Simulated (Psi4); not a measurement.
# HNCO (isocyanic acid): BLYP/def2-TZVPP, part 2 of 2

Psi4 1.11.

## Step 3: The distorted shape: a single-point energy at BLYP/def2-TZVPP

File calc.dat:

```
memory 1600 MB

molecule molecule1 {
  0 1
  N     -1.11836827    -0.68317379    -1.74060217
  C     -2.94630035     0.35919914    -0.85432061
  O     -4.83508161     1.27458248    -0.21748291
  H      2.68152137    -0.78461429    -0.01360603
  units au
  symmetry c1
  no_reorient
  no_com
}

set {
  basis def2-TZVPP
  reference rks
  puream true
  e_convergence 1e-09
  d_convergence 1e-08
  scf_type pk
  dft_radial_points 99
  dft_spherical_points 590
}

E, wfn = energy("blyp", return_wfn=True)
oeprop(wfn, "LOWDIN_CHARGES", "QUADRUPOLE", "DIPOLE", title="BLYP")
```

Run with:

```sh
$ psi4 -n 1 calc.dat calc.out
```

calc.out:

```text
Psi4 1.11 release

   => Loading Basis Set <=

    Name: DEF2-TZVPP
    Role: ORBITAL
    Keyword: BASIS

         ---------------------------------------------------------
                                   SCF
                              RKS Reference
                        1 Threads,   1525 MiB Core
         ---------------------------------------------------------

  ==> Geometry <==

    Molecular point group: c1
    Full point group: C1

    Geometry (in Bohr), charge = 0, multiplicity = 1:

       Center              X                  Y                   Z               Mass
    ------------   -----------------  -----------------  -----------------  -----------------
         N           -1.118368270000    -0.683173790000    -1.740602170000    14.003074004430
         C           -2.946300350000     0.359199140000    -0.854320610000    12.000000000000
         O           -4.835081610000     1.274582480000    -0.217482910000    15.994914619570
         H            2.681521370000    -0.784614290000    -0.013606030000     1.007825032230

  Running in c1 symmetry.

  Rotational constants: A =      1.10140  B =      0.11256  C =      0.10212 [cm^-1]
  Rotational constants: A =  33019.07449  B =   3374.41806  C =   3061.54077 [MHz]
  Nuclear repulsion =   56.547364733667003

  Charge       = 0
  Multiplicity = 1
  Electrons    = 22
  Nalpha       = 11
  Nbeta        = 11

  ==> Algorithm <==

  SCF Algorithm Type is PK.
  DIIS enabled.
  MOM disabled.
  Fractional occupation disabled.
  Guess Type is SAD.
  Energy threshold   = 1.00e-09
  Density threshold  = 1.00e-08
  Integral threshold = 1.00e-12

  ==> Primary Basis <==

  Basis Set: DEF2-TZVPP
    Blend: DEF2-TZVPP
    Number of shells: 39
    Number of basis functions: 107
    Number of Cartesian functions: 123
    Spherical Harmonics?: true
    Max angular momentum: 3

  ==> DFT Potential <==

   => LibXC <=

    Version 7.1.2

   => Composite Functional: BLYP <=

    BLYP GGA Exchange-Correlation Functional

    Deriv               =              1
    GGA                 =           TRUE
    Meta                =          FALSE

    Exchange Hybrid     =          FALSE
    MP2 Hybrid          =          FALSE

   => Exchange Functionals <=

    1.0000     XC_GGA_X_B88

   => Correlation Functionals <=

    1.0000     XC_GGA_C_LYP

   => LibXC Density Thresholds  <==

    XC_GGA_C_LYP:  1.00E-14
    XC_GGA_X_B88:  1.00E-15

   => Molecular Quadrature <=

    Radial Scheme          =       TREUTLER
    Pruning Scheme         =           NONE
    Nuclear Scheme         =       TREUTLER

    Blocking Scheme        =         OCTREE
    BS radius alpha        =              1
    Pruning alpha          =              1
    Radial Points          =             99
    Spherical Points       =            590
    Total Points           =         225756
    Total Blocks           =           1695
    Max Points             =            256
    Max Functions          =            105
    Weights Tolerance      =       1.00E-15

  ==> Integral Setup <==

  Using in-core PK algorithm.
   Calculation information:
      Number of atoms:                   4
      Number of AO shells:              39
      Number of primitives:             68
      Number of atomic orbitals:       123
      Number of basis functions:       107

      Integral cutoff                 1.00e-12
      Number of threads:                 1

  Performing in-core PK
  Using 33391062 doubles for integral storage.
  We computed 275325 shell quartets total.
  Whereas there are 304590 unique shell quartets.

  ==> DiskJK: Disk-Based J/K Matrices <==

    J tasked:                  Yes
    K tasked:                   No
    wK tasked:                  No
    Memory [MiB]:             1000
    Schwarz Cutoff:          1E-12

  Cached 25.0% of DFT collocation blocks in 0.132 [GiB].

  Minimum eigenvalue in the overlap matrix is 2.5758128968E-04.
  Reciprocal condition number of the overlap matrix is 4.6570254285E-05.
    Using symmetric orthogonalization.

  ==> Pre-Iterations <==

  SCF Guess: Superposition of Atomic Densities via on-the-fly atomic UHF (no occupation information).

   -------------------------
    Irrep   Nso     Nmo
   -------------------------
     A        107     107
   -------------------------
    Total     107     107
   -------------------------

  ==> Iterations <==

                        Total Energy        Delta E     RMS |[F,P]|

   @RKS iter SAD:  -168.13082739237836   -1.68131e+02   0.00000e+00
   @RKS iter   1:  -168.00123159566098    1.29596e-01   9.28448e-03 DIIS/ADIIS
   @RKS iter   2:  -166.25209049917697    1.74914e+00   1.76564e-02 DIIS/ADIIS
   @RKS iter   3:  -168.51269136834856   -2.26060e+00   1.81066e-03 DIIS/ADIIS
   @RKS iter   4:  -167.91497616434347    5.97715e-01   7.75987e-03 DIIS/ADIIS
   @RKS iter   5:  -168.40602421301585   -4.91048e-01   3.54305e-03 DIIS/ADIIS
   @RKS iter   6:  -168.55496771567985   -1.48944e-01   9.93205e-04 DIIS/ADIIS
   @RKS iter   7:  -168.50179224234535    5.31755e-02   2.23555e-03 DIIS/ADIIS
   @RKS iter   8:  -168.51327159479922   -1.14794e-02   2.03178e-03 DIIS/ADIIS
   @RKS iter   9:  -168.52513296554122   -1.18614e-02   1.74193e-03 DIIS/ADIIS
   @RKS iter  10:  -168.55104090007157   -2.59079e-02   8.86130e-04 DIIS/ADIIS
   @RKS iter  11:  -168.55935764986720   -8.31675e-03   2.20740e-04 DIIS/ADIIS
   @RKS iter  12:  -168.55989023828428   -5.32588e-04   5.20392e-05 DIIS
   @RKS iter  13:  -168.55992152424216   -3.12860e-05   6.83009e-06 DIIS
   @RKS iter  14:  -168.55992206380549   -5.39563e-07   5.91875e-07 DIIS
   @RKS iter  15:  -168.55992206597799   -2.17250e-09   3.12132e-07 DIIS
   @RKS iter  16:  -168.55992206711520   -1.13721e-09   4.46058e-08 DIIS
   @RKS iter  17:  -168.55992206713495   -1.97531e-11   1.09843e-08 DIIS
   @RKS iter  18:  -168.55992206713648   -1.53477e-12   8.49204e-10 DIIS
  Energy and wave function converged.

  ==> Post-Iterations <==

   Electrons on quadrature grid:
      Ntotal   =   22.0000000071 ; deviation = 7.096e-09

    Orbital Energies [Eh]
    ---------------------

    Doubly Occupied:

       1A    -18.845954     2A    -14.050730     3A    -10.031747
       4A     -1.035683     5A     -0.844388     6A     -0.470781
       7A     -0.428756     8A     -0.420042     9A     -0.369399
      10A     -0.284612    11A     -0.259929

    Virtual:

      12A     -0.237020    13A      0.003429    14A      0.032810
      15A      0.052047    16A      0.162767    17A      0.170679
      18A      0.179388    19A      0.222228    20A      0.277558
      21A      0.303127    22A      0.345887    23A      0.365804
      24A      0.397157    25A      0.505884    26A      0.525281
      27A      0.541462    28A      0.553322    29A      0.587044
      30A      0.606274    31A      0.608817    32A      0.757578
      33A      0.780890    34A      0.855548    35A      0.916958
      36A      0.948954    37A      1.081929    38A      1.150671
      39A      1.220870    40A      1.281305    41A      1.297944
      42A      1.312287    43A      1.487224    44A      1.493501
      45A      1.522672    46A      1.548273    47A      1.551293
      48A      1.866399    49A      1.886532    50A      1.942456
      51A      2.100107    52A      2.159329    53A      2.219259
      54A      2.264955    55A      2.403674    56A      2.538901
      57A      2.539553    58A      2.643174    59A      2.679795
      60A      2.738847    61A      2.747053    62A      2.808435
      63A      2.809118    64A      2.891865    65A      2.945387
      66A      2.996859    67A      3.074688    68A      3.077000
      69A      3.090502    70A      3.096266    71A      3.123513
      72A      3.212463    73A      3.363700    74A      3.459060
      75A      3.481788    76A      3.509065    77A      3.571797
      78A      3.673628    79A      3.843740    80A      3.875302
      81A      4.177744    82A      4.257311    83A      4.316510
      84A      4.439675    85A      4.441974    86A      4.513968
      87A      4.875167    88A      4.939082    89A      5.000481
      90A      5.000489    91A      5.204343    92A      5.248936
      93A      5.336136    94A      5.532134    95A      5.537130
      96A      5.566774    97A      6.137217    98A      6.137823
      99A      6.410006   100A      6.413831   101A      6.679121
     102A      6.687262   103A      6.908075   104A      7.099608
     105A     23.349879   106A     31.611164   107A     43.593719

    Final Occupation by Irrep:
              A
    DOCC [    11 ]
    NA   [    11 ]
    NB   [    11 ]

  @RKS Final Energy:  -168.55992206713648

   => Energetics <=

    Nuclear Repulsion Energy =             56.5473647336670027
    One-Electron Energy =                -340.9631117901749349
    Two-Electron Energy =                 136.9289847019518334
    DFT Exchange-Correlation Energy =     -21.0731597125803916
    Empirical Dispersion Energy =           0.0000000000000000
    VV10 Nonlocal Energy =                  0.0000000000000000
    Total Energy =                       -168.5599220671364833

Computation Completed

Properties will be evaluated at   0.000000,   0.000000,   0.000000 [a0]

Properties computed using the SCF density matrix

 Multipole Moments:

 ------------------------------------------------------------------------------------
     Multipole            Electronic (a.u.)      Nuclear  (a.u.)        Total (a.u.)
 ------------------------------------------------------------------------------------

 L = 1.  Multiply by 2.5417464519 to convert [e a0] to [Debye]
 Dipole X            :         62.2027753          -61.5055115            0.6972638
 Dipole Y            :         -6.7698948            6.7850239            0.0151290
 Dipole Z            :         19.4387496          -19.0636082            0.3751414
 Magnitude           :                                                    0.7919197

 ------------------------------------------------------------------------------------

	total time  =         73 seconds =       1.22 minutes

Properties will be evaluated at   0.000000,   0.000000,   0.000000 [a0]

Properties computed using the BLYP density matrix

 Multipole Moments:

 ------------------------------------------------------------------------------------
     Multipole            Electronic (a.u.)      Nuclear  (a.u.)        Total (a.u.)
 ------------------------------------------------------------------------------------

 L = 1.  Multiply by 2.5417464519 to convert [e a0] to [Debye]
 Dipole X            :         62.2027753          -61.5055115            0.6972638
 Dipole Y            :         -6.7698948            6.7850239            0.0151290
 Dipole Z            :         19.4387496          -19.0636082            0.3751414
 Magnitude           :                                                    0.7919197

 L = 2.  Multiply by 1.3450342976 to convert [e a0^2] to [Debye ang]
 Quadrupole XX       :       -268.1984070          255.0540179          -13.1443891
 Quadrupole XY       :         52.8270225          -52.4072145            0.4198079
 Quadrupole XZ       :        -36.4408081           37.1048464            0.6640383
 Quadrupole YY       :        -31.1284794           17.6533327          -13.4751467
 Quadrupole YZ       :         -4.8510601            4.2757853           -0.5752748
 Quadrupole ZZ       :        -39.6482561           25.9656293          -13.6826268
 Traceless XX        :       -155.2066928          155.4963579            0.2896651
 Traceless YY        :         81.8632347          -81.9043273           -0.0410925
 Traceless ZZ        :         73.3434581          -73.5920307           -0.2485726

 ------------------------------------------------------------------------------------
  Lowdin Charges: (a.u.)
   Center  Symbol    Alpha    Beta     Spin     Total
       1     N     3.50118  3.50118  0.00000 -0.00237
       2     C     3.22005  3.22005  0.00000 -0.44010
       3     O     3.87453  3.87453  0.00000  0.25095
       4     H     0.40424  0.40424  0.00000  0.19152

  Total alpha = 11.00000, Total beta = 11.00000, Total charge = -0.00000

    Psi4 run time: 0:01:13.49
```

Run time: 77 s. Hardware: 1 thread of AMD EPYC, shared host; peak memory 0.6 GiB.

## Step 4: Results

What follows sums up all 2 parts.

At BLYP/def2-TZVPP:

| quantity | value |
| --- | --- |
| first shape: total energy | -168.73411 Eh |
| first shape: dipole moment | 2.06 D |
| first shape: HOMO energy | -7.25 eV |
| first shape: LUMO energy | -0.83 eV |
| first shape: HOMO–LUMO gap | 6.43 eV |
| first shape: largest force on an atom | 1.696 eV/Å |
| distorted shape: total energy | -168.55992 Eh |
| distorted shape: dipole moment | 2.01 D |
| distorted shape: HOMO energy | -7.07 eV |
| distorted shape: LUMO energy | -6.45 eV |
| distorted shape: HOMO–LUMO gap | 0.62 eV |
| energy change with the N1–H4 bond stretched from 1.004 to 2.209 Å | 4.740 eV |

**Reading.** One bond (distorted shape) is far stretched, which a spin-restricted single reference describes badly; a broken-symmetry solution may lie lower. With the N1–H4 bond stretched from 1.004 to 2.209 Å the energy rises by 4.74 eV (457 kJ/mol). The first shape isn't relaxed at this level, so the change isn't measured from a minimum. A restricted reference can't describe the breaking bond well at this length. The largest force (first shape) is 1.70 eV/Å: the shape isn't a stationary point for this species at this level. Mulliken charges (first shape) run from -0.21 on N1 to +0.19 on H4; they depend strongly on the basis.
